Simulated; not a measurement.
Molecule: cyclobutene, C4H6, charge 0, multiplicity 1. SMILES: C1C=CC1
Structure (B3LYP-D3(BJ)/def2-TZVP minimum search):
```xyz
10

C     -0.0017    -0.6657     0.8139
C     -0.0072     0.6693     0.8108
C      0.0071    -0.7863    -0.6967
C      0.0006     0.7832    -0.7003
H     -0.0030    -1.4081     1.6015
H     -0.0146     1.4154     1.5951
H     -0.8760    -1.2487    -1.1428
H      0.8987    -1.2414    -1.1331
H      0.8885     1.2436    -1.1388
H     -0.8862     1.2362    -1.1485
```
Charge 0, spin multiplicity 1.

Wanted: atomisation energy, in kcal/mol. Terms: non-relativistic; no spin-orbit coupling; valence correlation only; atomisation electronic, to ground-state atoms; six Cartesian d functions in 6-31G* and its kin unless marked 5d; dispersion terms only where a functional's name holds one; UHF or UKS for open shells. CBS marks a two-point X^-3 extrapolation of the correlation energy; Hartree-Fock from the larger set. [CCSD(T)-MP2]/basis is that difference in the basis named. First-principles rows: single points at B3LYP-D3(BJ) geometries.

```
species  coefficient  E at HF/6-31G*, Eh  E at PBE0/def2-TZVPD, Eh
-------  -----------  ---------------------------  ---------------------------------
C1=CCC1           -1                   -154.89920                         -155.83539
C atom            +4                    -37.68086                          -37.80543
H atom            +6                     -0.49823                           -0.50104
```

Coupled cluster is a level with limits of its own, used here on species with T1 under 0.025 (0.045 for open shells) and stable references: RI-MP2/CBS(cc-pVTZ,cc-pVQZ)+[CCSD(T)-MP2]/cc-pVTZ. Value to compare with, RI-MP2/CBS(cc-pVTZ,cc-pVQZ)+[CCSD(T)-MP2]/cc-pVTZ: 999.2 kcal/mol. 1 Eh = 627.5095 kcal/mol.

Q: Compute it at each level from the table, and compare with RI-MP2/CBS(cc-pVTZ,cc-pVQZ)+[CCSD(T)-MP2]/cc-pVTZ.

A: 
- HF/6-31G*: the sum of coefficient times E is 1.18638 Eh, or 744.46 kcal/mol. Result: 744.5 kcal/mol. Its difference against RI-MP2/CBS(cc-pVTZ,cc-pVQZ)+[CCSD(T)-MP2]/cc-pVTZ is -254.7 kcal/mol.
- PBE0/def2-TZVPD: the sum of coefficient times E is 1.60743 Eh, or 1008.68 kcal/mol. Result: 1008.7 kcal/mol. Its difference against RI-MP2/CBS(cc-pVTZ,cc-pVQZ)+[CCSD(T)-MP2]/cc-pVTZ is 9.5 kcal/mol.
